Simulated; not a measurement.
# HAlB, quartet in 6-31G: errors against full CI

Geometry: a point of a stretch scan, not a stationary point.

```xyz
3

B     0.0000    0.0000    2.1057
Al    0.0000    0.0000   -0.2643
H     0.0000    0.0000   -1.8413
```

Basis 6-31G. Correlated methods freeze the noble-gas cores, which leaves 7 electrons in 18 orbitals. Prefix R: restricted or restricted open-shell reference; prefix U: unrestricted. Active spaces: valence = (7e, 9o) chosen from the atoms' valence shells; pair = (5e, 5o) about the gap.

Full CI is exact within this basis and frozen core; it isn't the basis-set limit. The frozen core follows each run's orbitals, which can shift R against U totals by a few meV.

HF rows are the lowest solutions found. Coupled cluster chose its determinant by trial CCSD, here up to 0.05 eV above the lowest Hartree–Fock solution of its kind, and MP2 stands on that determinant too. For open shells CISD and CISDTQ are restricted-active-space CI with the open shells as a complete middle space.

The UHF ⟨S²⟩ is 3.783, the ⟨S²⟩ of the determinant under UCCSD is 3.774 and the T1 diagnostic (RCCSD) is 0.0781. The largest doubles amplitude (RCCSD) is 0.140. The T1 diagnostic (UCCSD) is 0.0546.

```tsv
level	E − E(RHF) (eV)
UHF	-0.1027
RMP2	-1.8357
UMP2	-1.8830
RCCSD	-2.6018
UCCSD	-2.6087
RCCSD(T)	-2.7127
UCCSD(T)	-2.7186
```

(1) Estimate how far full CI in 6-31G lies from RCCSD(T). The table doesn't fix it; the size of (T) and the diagnostics are the guide.

(1) Full CI in 6-31G lies 2.46 mEh below RCCSD(T), which is 60 % of the (T) step (-4.08 mEh). T1 is raised, a doubles amplitude is large, and the rest is a large part of (T). The miss exceeds 1 kcal/mol.

The other levels:

```json
{"level": "CISD", "E − E(full CI) (mEh)": "12.06", "share of correlation (%)": "88.19", "wall time": "1.3 s"}
{"level": "BCCD(T)", "E − E(full CI) (mEh)": "2.60", "share of correlation (%)": "97.46", "wall time": "2.6 s"}
{"level": "RCCSDT", "E − E(full CI) (mEh)": "0.89", "share of correlation (%)": "99.13", "wall time": "–"}
{"level": "UCCSDT", "E − E(full CI) (mEh)": "0.85", "share of correlation (%)": "99.17", "wall time": "–"}
{"level": "CISDTQ", "E − E(full CI) (mEh)": "0.30", "share of correlation (%)": "99.71", "wall time": "10 s"}
{"level": "RCCSDT(Q)", "E − E(full CI) (mEh)": "0.30", "share of correlation (%)": "99.70", "wall time": "5.5 s"}
{"level": "UCCSDT(Q)", "E − E(full CI) (mEh)": "0.29", "share of correlation (%)": "99.72", "wall time": "4.2 s"}
{"level": "RCCSDTQ", "E − E(full CI) (mEh)": "0.06", "share of correlation (%)": "99.94", "wall time": "26 s"}
{"level": "UCCSDTQ", "E − E(full CI) (mEh)": "0.05", "share of correlation (%)": "99.95", "wall time": "23 s"}
{"level": "CASSCF (valence space)", "E − E(full CI) (mEh)": "19.73", "share of correlation (%)": "80.69", "wall time": "–"}
{"level": "NEVPT2 (valence space)", "E − E(full CI) (mEh)": "6.23", "share of correlation (%)": "93.90", "wall time": "3.8 s"}
{"level": "NEVPT4(SD) (valence space)", "E − E(full CI) (mEh)": "1.07", "share of correlation (%)": "98.95", "wall time": "6 s"}
{"level": "MRCISD (valence space)", "E − E(full CI) (mEh)": "0.57", "share of correlation (%)": "99.44", "wall time": "–"}
{"level": "MRCISD+Q (valence space)", "E − E(full CI) (mEh)": "0.24", "share of correlation (%)": "99.76", "wall time": "6.5 s"}
```

The correlation energy at full CI, counted from RHF, is -2.780 eV. That run took 12 s on 1 thread of Arm Neoverse N1, shared host over 331,072 determinants.

Run but not shown, since their state or frozen core can't be matched to the reference's or they repeat it: CASSCF (pair space), NEVPT2 (pair space), MRCISD (pair space), MRCISD+Q (pair space).

Times hold each run's SCF and search for its determinant on a shared host, so for small cases they say little of a method's own cost; they ran on 1 thread of Arm Neoverse N1.

The full-CI state has the irrep A2 of C2v, in the program's axes (one component, if the state is degenerate).

Natural occupations of full CI about the gap: 1.955 1.907 0.994 0.949 0.949 0.068 0.068 0.066 0.019 0.006; effectively unpaired electrons, Σ n²(2−n)², 3.08.
